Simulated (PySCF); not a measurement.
# C4H6O2 (methacrylic acid) at 3 levels

Wanted: a comparison of 3 runs (M06-2X/def2-SVP, PBE0/def2-SVP, wB97X/def2-SVP) of C4H6O2 (methacrylic acid). 

Program for the calculation: PySCF 2.14.0.

## Step 1: The structure to begin with

The species is C4H6O2 (12 atoms), meant as a singlet with charge 0. SMILES: `C=C(C)C(=O)O`. The coordinates come from a GFN2-xTB relaxation. This is one conformer, not always the lowest.

Bond lengths: C1–C2 1.330 Å, C2–C3 1.494 Å, C2–C4 1.485 Å, C4–O5 1.206 Å, C4–O6 1.342 Å, C1–H7 1.076 Å, C1–H8 1.077 Å, C3–H9 1.089 Å, C3–H10 1.089 Å, C3–H11 1.086 Å, O6–H12 0.970 Å. Some angles: C1–C2–C3 124.4°, C1–C2–C4 118.3°, C3–C2–C4 117.3°, C2–C4–O5 125.2°, C2–C4–O6 113.0°, O5–C4–O6 121.9°, C2–C1–H7 122.0°, C2–C1–H8 120.5°, C2–C3–H9 110.1°, C2–C3–H10 110.1°.

## Step 2: A single-point energy at M06-2X/def2-SVP (run 1)

Input file start.xyz:

```xyz
12
C4H6O2
C     -0.526110    -1.451520    -0.688140
C     -0.052500    -0.344590    -0.123660
C      1.223740    -0.269690     0.649450
C     -0.838050     0.907420    -0.263600
O     -1.874150     1.013120    -0.871390
O     -0.277200     1.950690     0.367890
H     -0.006630    -2.391980    -0.622930
H     -1.455010    -1.432790    -1.232470
H      1.029520     0.085800     1.660140
H      1.904510     0.438700     0.180210
H      1.698570    -1.245620     0.696710
H     -0.826690     2.740470     0.247770
```

Input file calc.py:

```python
from pyscf import gto, dft

mol = gto.M(
    atom='start.xyz',
    basis='def2-svp',
    max_memory=1860,
    verbose=4,
    charge=0,
)

calc0 = dft.RKS(mol)
calc0.xc = 'm06-2x'
calc0.conv_tol = 1e-10
calc0.grids.level = 5
calc0.kernel()
if not calc0.converged:
    calc0 = calc0.newton().run(calc0.mo_coeff, calc0.mo_occ)

e_tot = calc0.e_tot
print('E = %.10f Eh' % e_tot)
```

Command:

```sh
$ OMP_NUM_THREADS=1 python calc.py
```

Output:

```text
PySCF version 2.14.0

[... 85 lines left out ...]
converged SCF energy = -306.120846306705
E = -306.1208463067 Eh
```

Run time: 1.9 min. Hardware: 1 thread of Intel Xeon at 2.70GHz, shared host; peak memory 0.68 GiB.

## Step 3: A single-point energy at PBE0/def2-SVP (run 2)

Input file job.py:

```python
from pyscf import gto, dft

molecule = gto.Mole()
molecule.atom = [
    ('C', (-0.526110, -1.451520, -0.688140)),
    ('C', (-0.052500, -0.344590, -0.123660)),
    ('C', (1.223740, -0.269690, 0.649450)),
    ('C', (-0.838050, 0.907420, -0.263600)),
    ('O', (-1.874150, 1.013120, -0.871390)),
    ('O', (-0.277200, 1.950690, 0.367890)),
    ('H', (-0.006630, -2.391980, -0.622930)),
    ('H', (-1.455010, -1.432790, -1.232470)),
    ('H', (1.029520, 0.085800, 1.660140)),
    ('H', (1.904510, 0.438700, 0.180210)),
    ('H', (1.698570, -1.245620, 0.696710)),
    ('H', (-0.826690, 2.740470, 0.247770)),
]
molecule.basis = 'def2-svp'
molecule.max_memory = 1860
molecule.verbose = 4
molecule.spin = 0
molecule.build()

mf = dft.RKS(molecule, xc='pbe0')
mf.grids.level = 5
mf.conv_tol = 1e-10
mf.kernel()
if not mf.converged:
    mf = mf.newton().run(mf.mo_coeff, mf.mo_occ)

e_tot = mf.e_tot
print('Final energy', e_tot)
```

Command:

```sh
$ OMP_NUM_THREADS=1 python job.py
```

Output:

```text
PySCF version 2.14.0

[... 83 lines left out ...]
converged SCF energy = -305.913018372667
Final energy -305.9130183726668
```

Run time: 60 s. Hardware: 1 thread of Intel Xeon at 2.70GHz, shared host; peak memory 0.62 GiB.

## Step 4: The energy at wB97X/def2-SVP (run 3)

Input file calc.py:

```python
from pyscf import gto, dft

mol = gto.M(
    atom='''
C   -0.526110  -1.451520  -0.688140
C   -0.052500  -0.344590  -0.123660
C    1.223740  -0.269690   0.649450
C   -0.838050   0.907420  -0.263600
O   -1.874150   1.013120  -0.871390
O   -0.277200   1.950690   0.367890
H   -0.006630  -2.391980  -0.622930
H   -1.455010  -1.432790  -1.232470
H    1.029520   0.085800   1.660140
H    1.904510   0.438700   0.180210
H    1.698570  -1.245620   0.696710
H   -0.826690   2.740470   0.247770
''',
    max_memory=1860,
    basis='def2-svp',
    verbose=3,
)

ks = dft.RKS(mol, xc='wb97x')
ks.grids.level = 5
ks.conv_tol = 1e-10
ks.kernel()
if not ks.converged:
    ks = ks.newton().run(ks.mo_coeff, ks.mo_occ)

e_final = ks.e_tot
print('E(%s) = %.9f' % ('WB97X', e_final))
```

Command:

```sh
$ OMP_NUM_THREADS=1 python calc.py
```

Output:

```text
converged SCF energy = -306.179768477613
E(WB97X) = -306.179768478
```

Run time: 70 s. Hardware: 1 thread of Intel Xeon at 2.70GHz, shared host; peak memory 0.62 GiB.

## Step 5: The series

```tsv
run	level	energy (Eh)	dipole moment (D)	HOMO energy (eV)	LUMO energy (eV)	wall time
1	M06-2X/def2-SVP	-306.120846	1.72	-8.97	-0.13	1.9 min
2	PBE0/def2-SVP	-305.913018	1.76	-7.75	-1.09	60 s
3	wB97X/def2-SVP	-306.179768	1.72	-10.09	1.17	70 s
```

## Step 6: Outcome

```
            quantity          value
 run 3: total energy  -306.17977 Eh
run 3: dipole moment         1.72 D
  run 3: HOMO energy      -10.09 eV
  run 3: LUMO energy        1.17 eV
run 3: HOMO–LUMO gap       11.26 eV
```

What this shows: The dipole moment (its size) runs from 1.72 D (M06-2X/def2-SVP) to 1.76 D (PBE0/def2-SVP). The HOMO–LUMO gap runs from 6.66 eV (PBE0/def2-SVP) to 11.26 eV (wB97X/def2-SVP). Totals of different functionals can't be ranked against each other. All runs together took 4.1 min, the longest 1.9 min.
